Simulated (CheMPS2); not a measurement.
**SiH2F2 (SMILES F[SiH2]F): DMRG/ANO-RCC-MB**

What is the vertical electron affinity of SiH2F2 at DMRG/ANO-RCC-MB? 

The results are computed with CheMPS2 1.8.12.

4 further runs of the same task are left out: 1 that didn't finish, 3 set aside as unsound or not needed. Runs told in other sessions of the task aren't counted.

## 1. The molecule

The species is SiH2F2 (5 atoms), meant as a singlet with charge 0. As SMILES, `F[SiH2]F`. The shape is that of a PBE0-D4/def2-TZVP optimisation.

Bond lengths: F1–Si2 1.586 Å, Si2–F3 1.586 Å, Si2–H4 1.474 Å, Si2–H5 1.474 Å. Angles: F1–Si2–F3 108.0°, F1–Si2–H4 108.5°, F1–Si2–H5 108.5°, F3–Si2–H4 108.5°, F3–Si2–H5 108.5°, H4–Si2–H5 114.6°.

## 2. A single-point energy at DMRG/ANO-RCC-MB

prepare.py

```python
import numpy as np
from pyscf import ao2mo, cc, dft, gto, lo, mcscf, mp, scf
from pyscf.tools import fcidump

geom = """
F     -1.079010     0.538200     0.980720
Si    -0.005220    -0.000540    -0.054090
F      1.247630    -0.520590     0.766910
H     -0.590470    -1.138740    -0.786300
H      0.427070     1.121680    -0.907250
"""
mol = gto.M(
    atom=geom,
    basis="ano-rcc-mb",
    verbose=3,
    max_memory=2000,
)
print("nao: %d" % (mol.nao))
mf = scf.RHF(mol)
mf.conv_tol = 1e-10
mf.max_cycle = 200
mf.kernel()
if not mf.converged:
    mf = mf.newton().run(mf.mo_coeff, mf.mo_occ)
print(f"E(HF): {mf.e_tot:.10f}")
# single-reference ladder for comparison
ref = mf
pt = mp.MP2(ref, frozen=7).run()
mycc = cc.CCSD(ref, frozen=7)
mycc.max_cycle = 150
mycc.kernel()
print(f"MP2 total energy: {pt.e_tot:.10f}")
if mycc.converged:
    print(f"CCSD total energy: {mycc.e_tot:.10f}")
    print("CCSD(T) total energy: %.10f" % (mycc.e_tot + mycc.ccsd_t()))
    print(f"T1 diagnostic: {mycc.get_t1_diagnostic():.4f}")
# a few density functionals on the same geometry and basis
ks = dft.RKS(mol, xc="pbe").set(conv_tol=1e-9, verbose=3).run()
if ks.converged:
    print("E(PBE): %.8f" % (ks.e_tot))
ks = dft.RKS(mol, xc="tpssh").set(conv_tol=1e-9, verbose=3).run()
if ks.converged:
    print("E(TPSSh): %.8f" % (ks.e_tot))
ks = dft.RKS(mol, xc="hse06").set(conv_tol=1e-9, verbose=3).run()
if ks.converged:
    print(f"E(HSE06): {ks.e_tot:.8f}")
ks = dft.RKS(mol, xc="pbe0").set(conv_tol=1e-9, verbose=3).run()
if ks.converged:
    print("E(PBE0): %.8f" % (ks.e_tot))
ks = dft.RKS(mol, xc="wb97x").set(conv_tol=1e-9, verbose=3).run()
if ks.converged:
    print("E(wB97X): %.8f" % (ks.e_tot))
# localise doubly occupied and virtual orbitals apart
mo = mf.mo_coeff.copy()
for a, b in ((7, 17), (17, 21)):
    if b - a > 1:
        mo[:, a:b] = lo.Boys(mol, mo[:, a:b]).kernel()
mf.mo_coeff = mo
# write the integrals of the correlated orbitals
cas = mcscf.CASCI(mf, 14, 20)
h1, ecore = cas.get_h1eff()
fcidump.from_integrals("FCIDUMP", h1, cas.get_h2eff(), 14, 20, nuc=ecore, ms=0)
# exact diagonalisation in the same space
ci = mcscf.CASCI(mf, 14, (10, 10))
ci.fix_spin_(ss=0)
ci.fcisolver.conv_tol = 1e-10
ci.fcisolver.max_cycle = 200
ci.kernel()
print("exact diagonalisation: %.10f" % (ci.e_tot))
```

chemps2.input

```
FCIDUMP = FCIDUMP
GROUP = 0
MULTIPLICITY = 1
NELECTRONS = 20
IRREP = 0
EXCITATION = 0
SWEEP_STATES = 50, 100, 200, 200
SWEEP_ENERGY_CONV = 1e-04, 1e-04, 1e-04, 1e-06
SWEEP_MAX_SWEEPS = 2, 2, 4, 6
SWEEP_NOISE_PREFAC = 0.05, 0.05, 0.005, 0.0
SWEEP_DVDSON_RTOL = 3e-05, 3e-05, 3e-05, 3e-06
NOCC = 0
NACT = 14
NVIR = 0
MOLCAS_FIEDLER = TRUE
PRINT_CORR = TRUE
TMP_FOLDER = .
```

The run is started by

```
$ python prepare.py && chemps2 --file=chemps2.input
```

Log:

```text
$ python prepare.py
nao: 21
converged SCF energy = -488.729422347205
E(HF): -488.7294223472
E(RMP2) = -488.78686542302  E_corr = -0.0574430758147095
E(SCS-RMP2) = -488.790962172359  E_corr = -0.0615398251536336
E(CCSD) = -488.8011377538458  E_corr = -0.07171540664080275
MP2 total energy: -488.7868654230
CCSD total energy: -488.8011377538
CCSD(T) correction = -0.00367850134096653
CCSD(T) total energy: -488.8048162552
T1 diagnostic: 0.0102
converged SCF energy = -489.841333566202
E(PBE): -489.84133357
converged SCF energy = -490.186355920069
E(TPSSh): -490.18635592
converged SCF energy = -489.893120748149
E(HSE06): -489.89312075
converged SCF energy = -489.856834078733
E(PBE0): -489.85683408
converged SCF energy = -490.12342914237
E(wB97X): -490.12342914
CASCI E = -488.805241724576  E(CI) = -90.6727396266264  S^2 = 0.0000000
exact diagonalisation: -488.8052417246

$ chemps2 --file=chemps2.input

Running chemps2 version 1.8.12 () with the following options:

   FCIDUMP            = FCIDUMP
   GROUP              = c1
   MULTIPLICITY       = 1
   NELECTRONS         = 20
   IRREP              = A
   EXCITATION         = 0
   SWEEP_STATES       = [ 50 ; 100 ; 200 ; 200 ]
   SWEEP_ENERGY_CONV  = [ 0.0001 ; 0.0001 ; 0.0001 ; 1e-06 ]
   SWEEP_MAX_SWEEPS   = [ 2 ; 2 ; 4 ; 6 ]
   SWEEP_NOISE_PREFAC = [ 0.05 ; 0.05 ; 0.005 ; 0 ]
   SWEEP_DVDSON_RTOL  = [ 3e-05 ; 3e-05 ; 3e-05 ; 3e-06 ]
   NOCC               = [ 0 ]
   NACT               = [ 14 ]
   NVIR               = [ 0 ]
   MOLCAS_2RDM        =
   MOLCAS_3RDM        =
   MOLCAS_F4RDM       =
   MOLCAS_FOCK        =
   MOLCAS_FIEDLER     = TRUE
   MOLCAS_MPS         = FALSE
   MOLCAS_STATE_AVG   = FALSE
   PRINT_CORR         = TRUE
   TMP_FOLDER         = .

CheMPS2::Hamiltonian : Reading FCIDUMP file FCIDUMP
CheMPS2::Hamiltonian : Finished reading FCIDUMP file FCIDUMP
   EdmistonRuedenberg::FiedlerGlobal : Cost function at start = 156.923940765286
   EdmistonRuedenberg::FiedlerGlobal : Cost function at end   = 45.7694939789434
   EdmistonRuedenberg::FiedlerGlobal : Reordering = [ 3, 5, 4, 0, 12, 2, 8, 13, 10, 11, 1, 7, 9, 6 ].

   CheMPS2: a spin-adapted implementation of DMRG for ab initio quantum chemistry

   Stats: nIt(DAVIDSON) = 19
Energy at sites (12, 13) is -478.489407353072
   Stats: nIt(DAVIDSON) = 39
Energy at sites (11, 12) is -483.362356453322
   Stats: nIt(DAVIDSON) = 42
Energy at sites (10, 11) is -485.292383992864
   Stats: nIt(DAVIDSON) = 146
Energy at sites (9, 10) is -485.94368238964
   Stats: nIt(DAVIDSON) = 20
Energy at sites (8, 9) is -487.424731758308
   Stats: nIt(DAVIDSON) = 18
Energy at sites (7, 8) is -487.435694515682
   Stats: nIt(DAVIDSON) = 13
Energy at sites (6, 7) is -487.842754700878
   Stats: nIt(DAVIDSON) = 13
Energy at sites (5, 6) is -488.00493417832
   Stats: nIt(DAVIDSON) = 18
Energy at sites (4, 5) is -488.7426019336
   Stats: nIt(DAVIDSON) = 9
Energy at sites (3, 4) is -488.747027927853
   Stats: nIt(DAVIDSON) = 5
Energy at sites (2, 3) is -488.7466727564
   Stats: nIt(DAVIDSON) = 1
Energy at sites (1, 2) is -488.7466727564
******************************************************************
***  Information on left sweep 0 of instruction 0:
***     Elapsed wall time        = 8.478984 seconds
***     Minimum energy           = -488.747027927853
***     Maximum discarded weight = 0
******************************************************************
   Stats: nIt(DAVIDSON) = 1
Energy at sites (0, 1) is -488.7466727564
   Stats: nIt(DAVIDSON) = 1
Energy at sites (1, 2) is -488.7466727564
   Stats: nIt(DAVIDSON) = 1
Energy at sites (2, 3) is -488.7466727564
   Stats: nIt(DAVIDSON) = 8
Energy at sites (3, 4) is -488.747027927875
   Stats: nIt(DAVIDSON) = 7
Energy at sites (4, 5) is -488.747607986036
   Stats: nIt(DAVIDSON) = 10
Energy at sites (5, 6) is -488.759119558395
   Stats: nIt(DAVIDSON) = 9
Energy at sites (6, 7) is -488.763785066423
   Stats: nIt(DAVIDSON) = 9
Energy at sites (7, 8) is -488.768050428826
   Stats: nIt(DAVIDSON) = 9
Energy at sites (8, 9) is -488.787399432434
   Stats: nIt(DAVIDSON) = 10
Energy at sites (9, 10) is -488.800952090786
   Stats: nIt(DAVIDSON) = 3
Energy at sites (10, 11) is -488.8009511884
   Stats: nIt(DAVIDSON) = 1
Energy at sites (11, 12) is -488.8009511884
******************************************************************
***  Information on right sweep 0 of instruction 0:
***     Elapsed wall time        = 2.041269 seconds
***     Minimum energy           = -488.800952090786
***     Maximum discarded weight = 4.85724517738383e-06
***     Energy difference with respect to previous leftright sweep = 488.8009511884
******************************************************************
[... 12 site updates ...]
******************************************************************
***  Information on left sweep 1 of instruction 0:
***     Elapsed wall time        = 1.391955 seconds
***     Minimum energy           = -488.804507804612
***     Maximum discarded weight = 2.77267929281818e-05
******************************************************************
[... 12 site updates ...]
******************************************************************
***  Information on right sweep 1 of instruction 0:
***     Elapsed wall time        = 1.055522 seconds
***     Minimum energy           = -488.804617893737
***     Maximum discarded weight = 3.37775497441744e-05
***     Energy difference with respect to previous leftright sweep = 0.00362013142580508
******************************************************************
***  Information on completed instruction 0:
***     The reduced virtual dimension DSU(2)               = 50
***     The total number of reduced MPS variables          = 8377
***     Minimum energy encountered during all instructions = -488.804617893737
***     Minimum energy encountered during the last sweep   = -488.804617893737
***     Maximum discarded weight during the last sweep     = 3.37775497441744e-05
******************************************************************
[... 12 site updates ...]
******************************************************************
***  Information on left sweep 0 of instruction 1:
***     Elapsed wall time        = 1.677383 seconds
***     Minimum energy           = -488.805094775092
***     Maximum discarded weight = 3.14202513768659e-06
******************************************************************
[... 12 site updates ...]
******************************************************************
***  Information on right sweep 0 of instruction 1:
***     Elapsed wall time        = 1.92283 seconds
***     Minimum energy           = -488.805156315024
***     Maximum discarded weight = 7.84252617596432e-06
***     Energy difference with respect to previous leftright sweep = 0.000576483868599098
******************************************************************
[... 12 site updates ...]
******************************************************************
***  Information on left sweep 1 of instruction 1:
***     Elapsed wall time        = 1.854739 seconds
***     Minimum energy           = -488.805176743409
***     Maximum discarded weight = 9.68656140408177e-06
******************************************************************
[... 12 site updates ...]
******************************************************************
***  Information on right sweep 1 of instruction 1:
***     Elapsed wall time        = 1.802147 seconds
***     Minimum energy           = -488.805180804983
***     Maximum discarded weight = 9.63354940596787e-06
***     Energy difference with respect to previous leftright sweep = 7.52979480012073e-06
******************************************************************
***  Information on completed instruction 1:
***     The reduced virtual dimension DSU(2)               = 100
***     The total number of reduced MPS variables          = 26762
***     Minimum energy encountered during all instructions = -488.805180804983
***     Minimum energy encountered during the last sweep   = -488.805180804983
***     Maximum discarded weight during the last sweep     = 9.63354940596787e-06
******************************************************************
[... 12 site updates ...]
******************************************************************
***  Information on left sweep 0 of instruction 2:
***     Elapsed wall time        = 3.435425 seconds
***     Minimum energy           = -488.805234196904
***     Maximum discarded weight = 2.0735302105931e-07
******************************************************************
[... 12 site updates ...]
******************************************************************
***  Information on right sweep 0 of instruction 2:
***     Elapsed wall time        = 3.789233 seconds
***     Minimum energy           = -488.805238229901
***     Maximum discarded weight = 5.87404749593367e-07
***     Energy difference with respect to previous leftright sweep = 8.15871750319275e-05
******************************************************************
***  Information on completed instruction 2:
***     The reduced virtual dimension DSU(2)               = 200
***     The total number of reduced MPS variables          = 79053
***     Minimum energy encountered during all instructions = -488.805238229901
***     Minimum energy encountered during the last sweep   = -488.805238229901
***     Maximum discarded weight during the last sweep     = 5.87404749593367e-07
******************************************************************
[... 12 site updates ...]
******************************************************************
***  Information on left sweep 0 of instruction 3:
***     Elapsed wall time        = 5.165003 seconds
***     Minimum energy           = -488.805239034708
***     Maximum discarded weight = 5.93765361271621e-07
******************************************************************
[... 12 site updates ...]
******************************************************************
***  Information on right sweep 0 of instruction 3:
***     Elapsed wall time        = 4.905334 seconds
***     Minimum energy           = -488.805239131517
***     Maximum discarded weight = 5.99128684630359e-07
***     Energy difference with respect to previous leftright sweep = 1.58291186380666e-07
******************************************************************
***  Information on completed instruction 3:
***     The reduced virtual dimension DSU(2)               = 200
***     The total number of reduced MPS variables          = 78904
***     Minimum energy encountered during all instructions = -488.805239131517
***     Minimum energy encountered during the last sweep   = -488.805239131517
***     Maximum discarded weight during the last sweep     = 5.99128684630359e-07
******************************************************************
********************************************
***  2-RDM and Correlations calculation  ***
********************************************
   N(N-1)                     = 380
   Double trace of DMRG 2-RDM = 380
   Econst + 0.5 * trace(2DM-A * Ham) = -488.805237078957
   NOON of irrep A = [ 1.99978039236697 , 1.99968329599 , 1.99637888388644 , 1.99507983778105 , 1.99479811412482 , 1.99302775483343 , 1.99026969981074 , 1.97889820217702 , 1.97351681495077 , 1.97050651333833 , 0.0368294824476574 , 0.0256217795015981 , 0.0239631795360874 , 0.0216460492550643 ].
   Single-orbital entropies (Hamiltonian index order is used!) = [ 0.0798535943973816 , 0.0798609207693807 , 0.0840061054394706 , 0.0288317505988836 , 0.0371897439292885 , 0.0288328743451581 , 0.0288344758426205 , 0.0371947924176846 , 0.0840084995115552 , 0.0288351982015423 , 0.11233209615532 , 0.137347501241869 , 0.131697094866756 , 0.127945698377317 ].
   Idistance(0) = 0.739291309988276
   Idistance(1) = 2.32396206861293
   Idistance(2) = 10.8295362635486
***************************************************
***  Timing information 2-RDM and Correlations  ***
***************************************************
***     Elapsed wall time        = 1.364212 seconds
***************************************************
--------------------------------------------------------
Spin correlation function = 4 * ( < S_i^z S_j^z > - < S_i^z > * < S_j^z > )
Hamiltonian index order is used!

   Columns 1 to 8

    0.007443   -0.000086   -0.000345   -0.000435   -0.000568   -0.000435   -0.000027   -0.000183
   -0.000086    0.007444   -0.000344   -0.000027   -0.000183   -0.000027   -0.000435   -0.000568
   -0.000345   -0.000344    0.003577   -0.000258   -0.000012   -0.000043   -0.000042   -0.000012
[... 10 lines of this table left out ...]
    0.000173    0.000173   -0.000088   -0.001852    0.000032   -0.001852   -0.001853    0.000032

   Columns 9 to 14

   -0.000344   -0.000027   -0.002001   -0.002976   -0.000188    0.000173
   -0.000344   -0.000435   -0.002002   -0.002976   -0.000188    0.000173
   -0.000919   -0.000258   -0.000669   -0.000382   -0.000205   -0.000088
[... 10 lines of this table left out ...]
   -0.000088   -0.001852   -0.000424   -0.001345   -0.008401    0.017346

--------------------------------------------------------
Spin-flip correlation function = < S_i^+ S_j^- > + < S_i^- S_j^+ >
Hamiltonian index order is used!

   Columns 1 to 8

    0.007443   -0.000086   -0.000345   -0.000435   -0.000568   -0.000435   -0.000027   -0.000183
   -0.000086    0.007444   -0.000344   -0.000027   -0.000183   -0.000027   -0.000435   -0.000568
   -0.000345   -0.000344    0.003577   -0.000258   -0.000012   -0.000043   -0.000042   -0.000012
[... 10 lines of this table left out ...]
    0.000173    0.000173   -0.000088   -0.001852    0.000032   -0.001852   -0.001853    0.000032

   Columns 9 to 14

   -0.000344   -0.000027   -0.002001   -0.002976   -0.000188    0.000173
   -0.000344   -0.000435   -0.002002   -0.002976   -0.000188    0.000173
   -0.000919   -0.000258   -0.000669   -0.000382   -0.000205   -0.000088
[... 10 lines of this table left out ...]
   -0.000088   -0.001852   -0.000424   -0.001345   -0.008401    0.017346

--------------------------------------------------------
Density correlation function = < n_i n_j > - < n_i > * < n_j >
Hamiltonian index order is used!

   Columns 1 to 8

    0.026667    0.000157    0.000432    0.001814    0.002365    0.001814    0.000060    0.000134
    0.000157    0.026670    0.000432    0.000060    0.000134    0.000061    0.001815    0.002366
    0.000432    0.000432    0.044592    0.000269    0.000232    0.000205    0.000205    0.000233
[... 10 lines of this table left out ...]
   -0.002912   -0.002913   -0.016550   -0.002698   -0.000782   -0.002697   -0.002698   -0.000782

   Columns 9 to 14

    0.000432    0.000060   -0.011998   -0.016704   -0.002322   -0.002912
    0.000432    0.001815   -0.012000   -0.016707   -0.002322   -0.002913
    0.001148    0.000269   -0.002666   -0.002394   -0.026408   -0.016550
[... 10 lines of this table left out ...]
   -0.016551   -0.002698    0.002995    0.004891    0.008982    0.034414

--------------------------------------------------------
Singlet diradical correlation function = < d_i,up d_j,down > + < d_i,down d_j,up > - < d_i,up > * < d_j,down > - < d_i,down > * < d_j,up >
Hamiltonian index order is used!

   Columns 1 to 8

   -0.000028    0.000130    0.000405    0.001082    0.001407    0.001082    0.000046    0.000177
    0.000130   -0.000028    0.000404    0.000046    0.000177    0.000046    0.001082    0.001407
    0.000405    0.000404   -0.000006    0.000280    0.000120    0.000124    0.000124    0.000120
[... 10 lines of this table left out ...]
    0.001214    0.001214    0.000578    0.001963    0.000336    0.001963    0.001963    0.000336

   Columns 9 to 14

    0.000405    0.000046    0.002665    0.003454    0.000711    0.001214
    0.000405    0.001082    0.002666    0.003455    0.000710    0.001214
    0.001028    0.000279    0.000845    0.000828    0.000515    0.000578
[... 10 lines of this table left out ...]
    0.000578    0.001963    0.001592    0.002924    0.008610   -0.000150

--------------------------------------------------------
Two-orbital mutual information = 0.5 * ( s1(i) + s1(j) - s2(i,j) ) * ( 1 - delta(i,j) )
Hamiltonian index order is used!

   Columns 1 to 8

    0           0.000338    0.001064    0.003553    0.004740    0.003559    0.000085    0.000691
    0.000338    0           0.001014    0.000085    0.000691    0.000087    0.003554    0.004741
    0.001064    0.001014    0           0.000593    0.000261    0.000295    0.000281    0.000246
[... 10 lines of this table left out ...]
    0.003351    0.003352    0.016261    0.005552    0.000588    0.005541    0.005371    0.000589

   Columns 9 to 14

    0.001056    0.000087    0.015004    0.022122    0.001912    0.003351
    0.001031    0.003560    0.014993    0.022110    0.001847    0.003352
    0.003522    0.000611    0.003091    0.002226    0.029696    0.016261
[... 10 lines of this table left out ...]
    0.016292    0.005383    0.002834    0.005511    0.024171    0

--------------------------------------------------------
```

Run time: 1.8 min. Hardware: 1 thread of Arm Neoverse V1, shared host; peak memory 0.35 GiB.

(Continued in part 2 of 2.)
